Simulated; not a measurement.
The same path of CH₈AlN (11 atoms, charge 0, multiplicity 1) was run twice with different band settings. Lost on the way: Al1–C2, N8–H11. Made: C2–H11.

Level of theory: RKS PBE-D4/6-31G*.

Relaxed end points:

```xyz
11
Properties=species:S:1:pos:R:3
Al -0.074 -0.238 0.433
C 0.067 0.439 2.300
H -0.834 0.225 2.907
H 0.939 0.029 2.845
H 0.189 1.538 2.310
H 1.277 -0.289 -0.466
H -1.465 0.011 -0.366
N -0.288 -2.299 0.751
H -0.418 -2.791 -0.141
H 0.539 -2.702 1.208
H -1.102 -2.511 1.342
```

```xyz
11
Properties=species:S:1:pos:R:3
Al 0.060 -0.793 -0.243
C -0.179 0.230 2.787
H -0.881 0.456 3.605
H 0.854 0.420 3.113
H -0.419 0.885 1.932
H 1.550 -0.218 -0.153
H -1.237 0.062 -0.632
N -0.163 -2.552 0.017
H -1.055 -3.040 -0.051
H 0.587 -3.206 0.236
H -0.287 -0.832 2.510
```

Common settings: spring 5.0 eV/Å²; optimiser quadratic models (default); start path through a guess of the saddle point; force threshold 0.05 eV/Å; iteration limit 60; end points relaxed.

| run | movable images | climbing image |
| --- | --- | --- |
| 1 | 5 | yes |
| 2 | 8 | no |

Question: What does each run give, and how far can it be trusted?

Answer: Run 1: converged after 15 iterations, highest image 1.273 eV above the first end. A vibrational analysis at the climbing image gives one clearly imaginary mode, 1315i cm⁻¹: a first-order saddle point.
Run 2: converged after 16 iterations, highest image 1.225 eV above the first end. No image climbed, so the highest image needn't sit at the top of the path.
The orbitals stay closed-shell, which can raise the energy where a bond breaks towards radicals; this wasn't checked here.

Wall time of the runs: PBE-D4/6-31G* relaxation (2 runs, 11 atoms), 24 to 50 s each; PBE-D4/6-31G* vibrational analysis, 78 s; PBE-D4/6-31G* path search (2 runs, 11 atoms), 2.5 to 4.1 min each. They ran on one thread of Arm Neoverse V2. Launch command: `dft run input.yaml --threads 1 --pin off --max-ram 2048MiB --backend cpu --events-out ev --progress --plain --runs-dir out`. The times give a sense of scale, and aren't a controlled comparison. The hosts were shared, so the times are rough. The program was a development build.
